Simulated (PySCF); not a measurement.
**The first ionisation energy along group 16**

All values are computed (PySCF 2.14, energy differences of UHF-based or UKS calculations, no spin-orbit coupling). Values in eV. The last column holds reference values (NIST; (s) semi-empirical, (t) theoretical, else measured). Unmarked ones compare directly (S terms, centres of terms, or small fine structure); those marked * lie between the lowest fine-structure levels and include a spin-orbit shift.

```
                         element                                   configurations     UHF  MP2 (valence)  CCSD (valence)  CCSD(T) (valence)     PBE    ROHF  reference
 O (x2c-QZVPPall, spin-free X2C)                      [He] 2s2 2p4 → [He] 2s2 2p3  12.012         13.394          13.425             13.473  14.040  11.958     13.608
 S (x2c-QZVPPall, spin-free X2C)                      [Ne] 3s2 3p4 → [Ne] 3s2 3p3   9.219         10.069          10.182             10.226  10.409   9.074     10.336
Te (x2c-QZVPPall, spin-free X2C)            [Kr] 4d10 5s2 5p4 → [Kr] 4d10 5s2 5p3   7.732          8.440           8.571              8.609   8.739   7.648      8.749
Po (x2c-QZVPPall, spin-free X2C)  [Xe] 4f14 5d10 6s2 6p4 → [Xe] 4f14 5d10 6s2 6p3   7.278          7.992             n/a                n/a   8.320   7.248    8.418 *
```

Question: Fill in the row of Se (x2c-QZVPPall, spin-free X2C) ([Ar] 3d10 4s2 4p4 → [Ar] 3d10 4s2 4p3).

Answer: UHF 8.541; MP2 (valence) 9.326; CCSD (valence) 9.445; CCSD(T) (valence) 9.483; PBE 9.637; ROHF 8.436; reference 9.635 (eV).

For Po a determinant mixes LS terms or the coupling is close to jj, so these rows are model values.

"Valence" correlates the outer s and p shells and, in groups 3 to 12 and the f block, the outer d or f shell, open or full, or the next shell where the ion has no valence electron left; the wider scheme adds the next inner shell.
